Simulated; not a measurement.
Equilibrium volume per atom (Å³/atom) of 20 elemental solids other than molecular ones, computed with PBE (PAW) and with r²SCAN (PAW). The set holds measured phases with no doubt noted on the run or the magnetic state but for the caveats below. 15 more of the class have both values but aren't in it, for one of these reasons: built or high-temperature cells, doubts on the run or the magnetic state, unlike cells, values of zero, layered or molecular crystals. Solids without a value at one level (not run, failed, or a magnetic order lost), or held back for tests, aren't counted.

All rows, in order of the shift (worked out from unrounded values):

```tsv
solid	PBE	r²SCAN	shift (%)
α-phase Ga	20.29	19.19	-5.4
hcp Zn	15.24	14.47	-5.1
body-centred tetragonal In	27.47	26.26	-4.4
hcp Tl	31.43	30.14	-4.1
hcp Cd	22.89	21.99	-4.0
white tin (β-Sn)	28.41	27.59	-2.9
hcp Co	10.86	10.64	-2.1
hcp Ru	13.77	13.49	-2.0
hcp Os	14.28	14.02	-1.8
hcp Re	14.95	14.70	-1.7
hcp Mg	22.95	22.57	-1.6
hcp Tc	14.44	14.20	-1.6
hcp Hf	22.53	22.35	-0.8
hcp Ti	17.39	17.31	-0.5
hcp Lu	29.10	29.01	-0.3
hcp Be	7.91	7.91	0.0
double-hcp La	37.13	37.27	+0.4
hcp Zr	23.39	23.50	+0.5
hcp Sc	24.65	24.92	+1.1
hcp Y	32.88	33.48	+1.8
```

The shift from PBE to r²SCAN has a median of -1.7 %, and eight in ten lie between -4.5 % and +0.5 %; r²SCAN is the larger in 4 of 20.

The program's runs of these crystals have no spin polarisation, but for hcp Co. A magnetic state wasn't tried for hcp Sc, hcp Ti, hcp Y with meta-GGA or hybrid levels, which favour moments.

Density-functional runs with spin start from parallel moments for hcp Co.

Spin–orbit coupling is left out, also for the solids with elements from indium on (body-centred tetragonal In, hcp Os, white tin (β-Sn), double-hcp La, hcp Tl, hcp Re, hcp Hf, hcp Lu); its size isn't shown.

Caveats: PBE's cell of hcp Tl is over a tenth larger than the published one, an overestimate by the functional for this same phase. The program's density-functional and Hartree–Fock values are scalar-relativistic unless marked +SOC, with PAW data made under PBE.
